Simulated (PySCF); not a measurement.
J couplings in C4H11N

Bonds (- single, = double, # triple, : aromatic): C1-C2, C2-C3, C3-N4, N4-C5. C1 carries H6, H7, H8; C2 carries H9, H10; C3 carries H11, H12; N4 carries H13; C5 carries H14, H15, H16.

Method: B3LYP/pcJ-1 (spin–dipole term only in couplings to heteroatoms)//GFN2-xTB, PySCF 2.14; isolated molecule, single conformer, non-relativistic. Couplings are averaged over pairs made equivalent by symmetry, fast rotation or ring inversion, so a value needn't be that of the named pair in this geometry, while other rotamers aren't included; one pair stands for each set, and the list holds a selection of those of at least 0.8 Hz over up to four bonds.

Isotopes: ¹³C, ¹H, ¹⁵N.

```tsv
pair	bonds	J (Hz)
C1, C2	1	34.0
C1, H6	1	131.4
C2, C3	1	37.0
C2, H9	1	?
C3, N4	1	?
C3, H11	1	136.9
N4, C5	1	-4.1
N4, H13	1	-67.8
C5, H14	1	137.1
C1, C3	2	?
C1, H9	2	-3.5
C2, H6	2	-3.7
C2, H11	2	?
C3, C5	2	-0.9
C3, H9	2	-4.5
N4, H14	2	-1.5
H6, H7	2	?
H9, H10	2	?
H14, H15	2	-11.7
C1, H11	3	2.1
C2, C5	3	6.4
C3, H6	3	6.5
C5, H11	3	?
H9, H11	3	12.7
H9, H12	3	?
H13, H14	3	7.0
```

Estimate the withheld couplings, with signs.

Results:


- ¹J(C2,H9) = 133.2 Hz (bond length 1.093 Å, sp3 carbon)
- ¹J(C3,N4) = -4.2 Hz (bond length 1.451 Å)
- ²J(C1,C3) = 1.1 Hz (angle at C2 112°)
- ²J(C2,H11) = -2.7 Hz (mean over equivalent pairs that range from -4.1 to -1.3 Hz in this conformer)
- ²J(H6,H7) = -13.3 Hz
- ²J(H9,H10) = -12.5 Hz (angle at C2 108°)
- ³J(C5,H11) = 2.5 Hz (mean over equivalent pairs that range from 1.5 to 3.6 Hz in this conformer)
- ³J(H9,H12) = 4.4 Hz (dihedral angle 60°)

The B3LYP/pcJ-1 indirect spin-spin coupling run behind this (16 atoms in its input) took 42 s of wall time on one thread (processor not recorded).
